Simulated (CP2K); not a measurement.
# CH6N+ (methanamine, conjugate acid): wB97X/def2-TZVP

Aim: the energy change on altering one bond length of CH6N+ (methanamine, conjugate acid) at wB97X/def2-TZVP, from 2 runs. 

The results are computed with CP2K 2026.2.

1 further run of the same task is left out (set aside as unsound or not needed).

## 1. The structure to begin with

The species is CH6N+ (8 atoms), meant as a singlet with charge +1. SMILES: `C[NH3+]`. Geometry: relaxed at PBE0-D4/def2-TZVP.

Bond lengths: C1–N2 1.497 Å, C1–H3 1.087 Å, C1–H4 1.088 Å, C1–H5 1.087 Å, N2–H6 1.023 Å, N2–H7 1.023 Å, N2–H8 1.023 Å. Some angles: C1–N2–H6 111.4°, C1–N2–H7 111.4°, C1–N2–H8 111.4°, N2–C1–H3 108.5°, N2–C1–H4 108.5°, N2–C1–H5 108.5°, H6–N2–H7 107.4°, H6–N2–H8 107.4°, H7–N2–H8 107.4°, H3–C1–H4 110.4°.

## 2. A single-point energy at wB97X/def2-TZVP

molecule.xyz

```xyz
8

C     -0.225100     0.293000    -0.663400
N      0.218700    -0.284600     0.644500
H     -0.041000    -0.440800    -1.444600
H     -1.286800     0.519400    -0.597800
H      0.345600     1.199300    -0.851500
H      0.065500     0.371300     1.413900
H      1.214900    -0.515300     0.632300
H     -0.291800    -1.142300     0.866700
```

qs.inp

```
&GLOBAL
  PROJECT_NAME qs
  RUN_TYPE ENERGY
  PRINT_LEVEL MEDIUM
&END

&FORCE_EVAL
  METHOD QS
  &DFT
    BASIS_SET_FILE_NAME ./def2_tzvp.basis
    POTENTIAL_FILE_NAME POTENTIAL
    CHARGE 1
    MULTIPLICITY 1
    &QS
      METHOD GAPW
      EPS_DEFAULT 1.0E-10
    &END
    # real-space grids
    &MGRID
      CUTOFF 280
      REL_CUTOFF 50
      NGRIDS 4
    &END
    # cluster boundary conditions
    &POISSON
      PERIODIC NONE
      POISSON_SOLVER MULTIPOLE
    &END
    # self-consistent field
    &SCF
      SCF_GUESS ATOMIC
      EPS_SCF 1.0E-06
      MAX_SCF 50
      &OT ON
        MINIMIZER DIIS
        PRECONDITIONER FULL_SINGLE_INVERSE
      &END
      &OUTER_SCF
        EPS_SCF 1.0E-06
        MAX_SCF 8
      &END
    &END
    # exchange and correlation
    &XC
      &XC_FUNCTIONAL
        &HYB_GGA_XC_WB97X
        &END
      &END
      # exact exchange
      &HF
        FRACTION 1.0
        &SCREENING
          EPS_SCHWARZ 1.0E-10
          SCREEN_ON_INITIAL_P F
        &END
        &INTERACTION_POTENTIAL
          POTENTIAL_TYPE MIX_CL
          SCALE_COULOMB 0.157706
          SCALE_LONGRANGE 0.842294
          OMEGA 0.3
        &END
        &MEMORY
          MAX_MEMORY 1050
        &END
      &END
    &END
    &PRINT
      &MOMENTS
        PERIODIC F
        REFERENCE COM
        MAX_MOMENT 1
      &END
      &MO_CUBES
        NLUMO 1
        NHOMO -1
        WRITE_CUBE F
      &END
      &LOWDIN ON
      &END
      &HIRSHFELD OFF
      &END
    &END
  &END
  # atoms, cell and kinds
  &SUBSYS
    &CELL
      ABC [angstrom] 9.5 9.3 9.9
      PERIODIC NONE
    &END
    &TOPOLOGY
      COORD_FILE_NAME molecule.xyz
      COORD_FILE_FORMAT XYZ
      &CENTER_COORDINATES
      &END
    &END
    &KIND C
      BASIS_SET def2-TZVP
      POTENTIAL ALL
      LEBEDEV_GRID 194
      RADIAL_GRID 100
    &END
    &KIND N
      BASIS_SET def2-TZVP
      POTENTIAL ALL
      LEBEDEV_GRID 194
      RADIAL_GRID 100
    &END
    &KIND H
      BASIS_SET def2-TZVP
      POTENTIAL ALL
      LEBEDEV_GRID 194
      RADIAL_GRID 100
    &END
  &END
&END
```

The run is started by

```console
$ OMP_NUM_THREADS=1 cp2k.psmp -i qs.inp > qs.out 2>&1
```

Standard output:

```text
CP2K| version string:                                       CP2K version 2026.2
[...]
 GLOBAL| Method name                                                        CP2K
[...]
 GLOBAL| Run type                                                         ENERGY
[...]
 DFT| Spin restricted Kohn-Sham (RKS) calculation                            RKS
 DFT| Multiplicity                                                             1
[...]
 DFT| Charge                                                                   1
[...]
 FUNCTIONAL| HYB_GGA_XC_WB97X:
[...]
 QS| Method:                                                                GAPW
[...]
 QS| Density cutoff [a.u.]:                                                140.0
[...]
 QS| Relative density cutoff [a.u.]:                                        25.0
[...]
                             - Atoms:                                          8
[...]
                             - Spherical basis functions:                     98
[...]
 Number of electrons:                                                         18
[...]
     1 OT DIIS     0.80E-01    5.8     0.56735676       -90.8761244594 -9.09E+01
[...]
     8 OT DIIS     0.80E-01    1.2     0.00000097       -96.2254575918 -9.20E-11
  *** SCF run converged in     8 steps ***
[...]
  Overlap energy of the core charge distribution:               0.00000323825648
  Self energy of the core charge distribution:                -85.37516711545216
  Core Hamiltonian energy:                                    -11.71727791517372
  Hartree energy:                                              31.49823102829221
  Exchange-correlation energy:                                 -3.61840971096648
  Hartree-Fock Exchange energy:                                -4.53518905978009
[...]
                     Mulliken Population Analysis
 #  Atom  Element  Kind  Atomic population                           Net charge
       1     C        1          6.308721                             -0.308721
       2     N        2          7.303905                             -0.303905
       3     H        3          0.799106                              0.200894
       4     H        3          0.798811                              0.201189
       5     H        3          0.798697                              0.201303
       6     H        3          0.663459                              0.336541
       7     H        3          0.663606                              0.336394
       8     H        3          0.663696                              0.336304
 # Total charge                             18.000000                  1.000000
[...]
  Dipole moment [Debye]
    X=  0.6630227E+00 Y= -0.8634125E+00 Z=  0.1950755E+01  Total=      2.2339482
[...]
 HOMO - LUMO gap [eV] :   16.844355
 ENERGY| Total FORCE_EVAL ( QS ) energy [hartree]            -96.225457591763700
[...]
```

Run time: 74 s. Hardware: 1 thread of Arm Neoverse V1, shared host; peak memory 0.56 GiB.

## 3. The distorted shape at the same level

calc.inp

```
&FORCE_EVAL
    METHOD QS
    &DFT
        BASIS_SET_FILE_NAME ./def2_tzvp.basis
        POTENTIAL_FILE_NAME POTENTIAL
        CHARGE 1
        MULTIPLICITY 1
        &QS
            METHOD GAPW
            EPS_DEFAULT 1.0E-10
        &END
        &MGRID
            CUTOFF 280
            REL_CUTOFF 50
            NGRIDS 4
        &END
        &POISSON
            PERIODIC NONE
            POISSON_SOLVER MULTIPOLE
        &END
        &SCF
            SCF_GUESS ATOMIC
            EPS_SCF 1.0E-07
            MAX_SCF 150
            ADDED_MOS 10
            &DIAGONALIZATION
                ALGORITHM STANDARD
            &END
            &MIXING
                METHOD DIRECT_P_MIXING
                ALPHA 0.4
            &END
        &END
        ! functional
        &XC
            &XC_FUNCTIONAL
                &HYB_GGA_XC_WB97X
                &END
            &END
            ! exact exchange
            &HF
                FRACTION 1.0
                &SCREENING
                    EPS_SCHWARZ 1.0E-10
                    SCREEN_ON_INITIAL_P F
                &END
                &INTERACTION_POTENTIAL
                    POTENTIAL_TYPE MIX_CL
                    SCALE_COULOMB 0.157706
                    SCALE_LONGRANGE 0.842294
                    OMEGA 0.3
                &END
                &MEMORY
                    MAX_MEMORY 1050
                &END
            &END
        &END
        &PRINT
            &MOMENTS
                PERIODIC F
                REFERENCE COM
                MAX_MOMENT 1
            &END
            &MO ON
                ENERGIES T
                OCCUPATION_NUMBERS T
                NDIGITS 6
                &EACH
                    QS_SCF 0
                &END
                ADD_LAST NUMERIC
            &END
            &LOWDIN ON
            &END
            &HIRSHFELD OFF
            &END
        &END
    &END
    &SUBSYS
        &CELL
            ABC [angstrom] 10.3 9.3 9.9
            PERIODIC NONE
        &END
        &COORD
            C      4.562393     4.914500     4.301950
            N      5.006192     4.336900     5.609850
            H      4.746492     4.180700     3.520750
            H      3.500693     5.140900     4.367550
            H      5.133092     5.820800     4.113850
            H      4.852992     4.992800     6.379250
            H      6.799308     3.921650     5.587891
            H      4.495693     3.479200     5.832050
        &END
        &KIND C
            BASIS_SET def2-TZVP
            POTENTIAL ALL
            LEBEDEV_GRID 194
            RADIAL_GRID 100
        &END
        &KIND N
            BASIS_SET def2-TZVP
            POTENTIAL ALL
            LEBEDEV_GRID 194
            RADIAL_GRID 100
        &END
        &KIND H
            BASIS_SET def2-TZVP
            POTENTIAL ALL
            LEBEDEV_GRID 194
            RADIAL_GRID 100
        &END
    &END
&END

&GLOBAL
    PROJECT_NAME calc
    RUN_TYPE ENERGY
    PRINT_LEVEL MEDIUM
&END
```

The run is started by

```console
$ OMP_NUM_THREADS=1 cp2k.psmp calc.inp > calc.out
```

Standard output, cut to the lines that bear on the results:

```text
CP2K| version string:                                       CP2K version 2026.2
[...]
 GLOBAL| Method name                                                        CP2K
[...]
 GLOBAL| Run type                                                         ENERGY
[...]
 DFT| Spin restricted Kohn-Sham (RKS) calculation                            RKS
 DFT| Multiplicity                                                             1
[...]
 DFT| Charge                                                                   1
[...]
 FUNCTIONAL| HYB_GGA_XC_WB97X:
[...]
 QS| Method:                                                                GAPW
[...]
 QS| Density cutoff [a.u.]:                                                140.0
[...]
 QS| Relative density cutoff [a.u.]:                                        25.0
[...]
                             - Atoms:                                          8
[...]
                             - Spherical basis functions:                     98
[...]
 Number of electrons:                                                         18
[...]
     1 P_Mix/Diag. 0.40E+00    5.9     0.28820076       -93.1794086163 -9.32E+01
[...]
    16 DIIS/Diag.  0.56E-06    1.2     0.00000010       -96.0846481035  7.53E-13
  *** SCF run converged in    16 steps ***
[...]
  Overlap energy of the core charge distribution:               0.00000309776234
  Self energy of the core charge distribution:                -85.37516711545216
  Core Hamiltonian energy:                                    -12.12472978327586
  Hartree energy:                                              31.87937776220869
  Exchange-correlation energy:                                 -3.48563657787608
  Hartree-Fock Exchange energy:                                -4.48120978450608
[...]
                     Mulliken Population Analysis
 #  Atom  Element  Kind  Atomic population                           Net charge
       1     C        1          6.270795                             -0.270795
       2     N        2          7.419228                             -0.419228
       3     H        3          0.806148                              0.193852
       4     H        3          0.797874                              0.202126
[...]
  Dipole moment [Debye]
    X=  0.2070870E+01 Y= -0.1178910E+01 Z=  0.1907045E+01  Total=      3.0520737
 ENERGY| Total FORCE_EVAL ( QS ) energy [hartree]            -96.084648103547281
[...]
```

Run time: 26 s. Hardware: 1 thread of Arm Neoverse V1, shared host; peak memory 0.6 GiB.

## 4. What came out

Level: wB97X/def2-TZVP.

| quantity | value |
| --- | --- |
| first shape: total energy | -96.22546 Eh |
| first shape: HOMO energy | -19.91 eV |
| first shape: LUMO energy | -3.07 eV |
| first shape: HOMO–LUMO gap | 16.84 eV |
| distorted shape: total energy | -96.08465 Eh |
| distorted shape: HOMO energy | -18.46 eV |
| distorted shape: LUMO energy | -7.77 eV |
| distorted shape: HOMO–LUMO gap | 10.69 eV |
| energy change with the N2–H7 bond stretched from 1.023 to 1.841 Å | 3.832 eV |

With the N2–H7 bond stretched from 1.023 to 1.841 Å the energy rises by 3.83 eV (370 kJ/mol). The first shape isn't relaxed at this level, so the change isn't measured from a minimum.
